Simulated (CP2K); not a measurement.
**GFN2-xTB run of AlH2O (SMILES [OH][AlH])**

Aim: the vertical ionisation energy of AlH2O at GFN2-xTB, from 2 runs. 

Program for the calculation: CP2K 2026.2.

1 further run of the same task is left out (set aside as unsound or not needed).

## 1. The structure to begin with

The species is AlH2O (4 atoms), meant as a doublet with charge 0. SMILES: `[OH][AlH]`. The shape comes from GFN2-xTB, which is rough for such elements, and wasn't checked as a minimum.

Bond lengths: O1–Al2 1.646 Å, O1–H3 0.950 Å, Al2–H4 1.585 Å. Angles: O1–Al2–H4 120.9°, Al2–O1–H3 175.3°.

## 2. Energy and gradient at GFN2-xTB

run.inp

```
&GLOBAL
   PROJECT_NAME run
   RUN_TYPE ENERGY_FORCE
   PRINT_LEVEL MEDIUM
&END GLOBAL

&FORCE_EVAL
   METHOD Quickstep
   &DFT
      MULTIPLICITY 2
      UKS T
      &QS
         METHOD XTB
         EPS_DEFAULT 1.0E-10
         &XTB
            GFN_TYPE TBLITE
            &TBLITE
               METHOD GFN2
            &END TBLITE
            CHECK_ATOMIC_CHARGES F
         &END XTB
      &END QS
      &POISSON
         PERIODIC NONE
         POISSON_SOLVER ANALYTIC
      &END POISSON
      &SCF
         SCF_GUESS ATOMIC
         EPS_SCF 1.0E-06
         MAX_SCF 150
         ADDED_MOS 2
         &DIAGONALIZATION
            ALGORITHM STANDARD
         &END DIAGONALIZATION
         &MIXING
            METHOD DIRECT_P_MIXING
            ALPHA 0.4
         &END MIXING
      &END SCF
      &PRINT
         &MOMENTS
            PERIODIC F
            REFERENCE COM
            MAX_MOMENT 1
         &END MOMENTS
         &MO ON
            ENERGIES T
            OCCUPATION_NUMBERS T
            NDIGITS 6
            &EACH
               QS_SCF 0
            &END EACH
            ADD_LAST NUMERIC
         &END MO
         &HIRSHFELD OFF
         &END HIRSHFELD
      &END PRINT
   &END DFT
   &SUBSYS
      &CELL
         ABC 8.9 11.1 9.8
         PERIODIC NONE
      &END CELL
      &COORD
         O      4.879110     4.951535     5.627690
         Al     4.864340     6.552045     5.242470
         H      4.839340     4.016125     5.789240
         H      4.020890     7.083875     4.010760
      &END COORD
   &END SUBSYS
   &PRINT
      &FORCES ON
      &END FORCES
   &END PRINT
&END FORCE_EVAL
```

Command:

```
$ OMP_NUM_THREADS=1 cp2k.psmp run.inp > run.out
```

The program printed:

```text
CP2K| version string:                                       CP2K version 2026.2
[...]
 GLOBAL| Method name                                                        CP2K
[...]
 GLOBAL| Run type                                                   ENERGY_FORCE
[...]
                             - Atoms:                                          4
[...]
                             - Spherical basis functions:                     15
[...]
 Number of electrons:                                                          6
[...]
  *** SCF run converged in    13 steps ***
[...]
  Fermi energy:                                                -0.29475883293697
[...]
 TB_DIPOLE| Moment [Debye]          0.56983219      -0.43983429       0.85071501
 TB_DIPOLE| Derivative [a.u.]       0.00000000       0.00000000       0.00000000
[...]
 ENERGY| Total FORCE_EVAL ( QS ) energy [hartree]             -6.168276781048368
 FORCES| Atomic forces [hartree/bohr]
 FORCES|   Atom     x               y               z               |f|
 FORCES|      1 -9.16504508E-05 -3.72635828E-04 -3.22685002E-05   3.85095471E-04
 FORCES|      2  2.04545131E-04  2.86740644E-04  2.02405641E-04   4.06235093E-04
 FORCES|      3 -2.04068514E-05  2.77604800E-04 -9.23254738E-05   2.93265848E-04
 FORCES|      4 -9.24878288E-05 -1.91709616E-04 -7.78116667E-05   2.26630163E-04
 FORCES| Sum     0.00000000E+00 -3.81639165E-17  1.90955108E-17
 FORCES| Total atomic force                                       4.26746184E-17
[...]
```

It took 1.3 s on 1 thread of Intel Xeon Platinum 8488C (Sapphire Rapids), shared host; peak memory 0.19 GiB.

## 3. The singlet cation, same level

molecule.inp

```
&GLOBAL
 PROJECT molecule
 RUN_TYPE ENERGY_FORCE
 PRINT_LEVEL MEDIUM
&END

&FORCE_EVAL
 METHOD Quickstep
 &DFT
  CHARGE 1
  MULTIPLICITY 1
  &QS
   METHOD XTB
   EPS_DEFAULT 1.0E-10
   &XTB
    GFN_TYPE TBLITE
    &TBLITE
     METHOD GFN2
    &END
    CHECK_ATOMIC_CHARGES F
   &END
  &END
  &POISSON
   PERIODIC NONE
   POISSON_SOLVER ANALYTIC
  &END
  &SCF
   SCF_GUESS ATOMIC
   EPS_SCF 1.0E-06
   MAX_SCF 150
   ADDED_MOS 4
   &DIAGONALIZATION
    ALGORITHM STANDARD
   &END
   &MIXING
    METHOD DIRECT_P_MIXING
    ALPHA 0.4
   &END
   &SMEAR ON
    METHOD FERMI_DIRAC
    ELECTRONIC_TEMPERATURE [K] 300
   &END
  &END
  &PRINT
   &MOMENTS
    PERIODIC F
    REFERENCE COM
    MAX_MOMENT 1
   &END
   &MO ON
    ENERGIES T
    OCCUPATION_NUMBERS T
    NDIGITS 6
    &EACH
     QS_SCF 0
    &END
    ADD_LAST NUMERIC
   &END
   &HIRSHFELD OFF
   &END
  &END
 &END
 ! atoms, cell and kinds
 &SUBSYS
  &CELL
   ABC [angstrom] 8.9 11.1 9.8
   PERIODIC NONE
  &END
  &COORD
   O      4.879110     4.951535     5.627690
   Al     4.864340     6.552045     5.242470
   H      4.839340     4.016125     5.789240
   H      4.020890     7.083875     4.010760
  &END
 &END
 &PRINT
  &FORCES ON
  &END
 &END
&END
```

Command:

```
$ OMP_NUM_THREADS=1 cp2k.psmp -i molecule.inp > molecule.out 2>&1
```

The program printed:

```text
CP2K| version string:                                       CP2K version 2026.2
[...]
 GLOBAL| Method name                                                        CP2K
[...]
 GLOBAL| Run type                                                   ENERGY_FORCE
[...]
                             - Atoms:                                          4
[...]
                             - Spherical basis functions:                     15
[...]
 Number of electrons:                                                         10
[...]
  *** SCF run converged in    19 steps ***
[...]
  Fermi energy:                                                -0.65614141899168
[...]
 TB_DIPOLE| Moment [Debye]         -0.90229052       1.45445701      -1.51978753
 TB_DIPOLE| Derivative [a.u.]       0.00000000       0.00000000       0.00000000
[...]
 ENERGY| Total FORCE_EVAL ( QS ) energy [hartree]             -5.704545286924207
 FORCES| Atomic forces [hartree/bohr]
 FORCES|   Atom     x               y               z               |f|
 FORCES|      1  5.17923891E-03  3.99985202E-02 -2.32229060E-03   4.03992471E-02
 FORCES|      2 -1.90607621E-02 -4.27536408E-02 -1.53180217E-02   4.92526978E-02
 FORCES|      3  1.96553395E-03 -6.35780268E-03  4.03912045E-03   7.78456631E-03
 FORCES|      4  1.19159892E-02  9.11292326E-03  1.36011919E-02   2.02491627E-02
 FORCES| Sum     8.67361738E-18  6.76542156E-17  2.60208521E-17
 FORCES| Total atomic force                                       7.30028032E-17
[...]
```

Run time: 1.1 s. Hardware: 1 thread of Intel Xeon Platinum 8488C (Sapphire Rapids), shared host; peak memory 0.19 GiB.

## 4. Summary of results

Level: GFN2-xTB.

| quantity | value |
| --- | --- |
| doublet AlH2O: total energy | -6.16828 Eh |
| doublet AlH2O: dipole moment (from atomic charges alone) | 1.11 D |
| doublet AlH2O: HOMO energy (highest over α and β) | -8.32 eV |
| doublet AlH2O: LUMO energy (lowest over α and β) | -7.72 eV |
| doublet AlH2O: largest force on an atom | 0.021 eV/Å |
| singlet cation: total energy | -5.70455 Eh |
| singlet cation: HOMO energy | -19.45 eV |
| singlet cation: LUMO energy | -16.94 eV |
| singlet cation: HOMO–LUMO gap | 2.51 eV |
| singlet cation: largest force on an atom | 2.533 eV/Å |
| vertical ionisation energy (to the singlet cation) | 12.619 eV |

In words: Removing an electron at fixed nuclei costs 12.62 eV (1218 kJ/mol). Only the singlet of the ionised species was computed; a triplet could lie lower. No empirical shift is applied, and without it xTB methods put this difference several eV too high. The dipole (doublet AlH2O) comes from point charges on the atoms alone, without atomic dipoles, so it is partial.
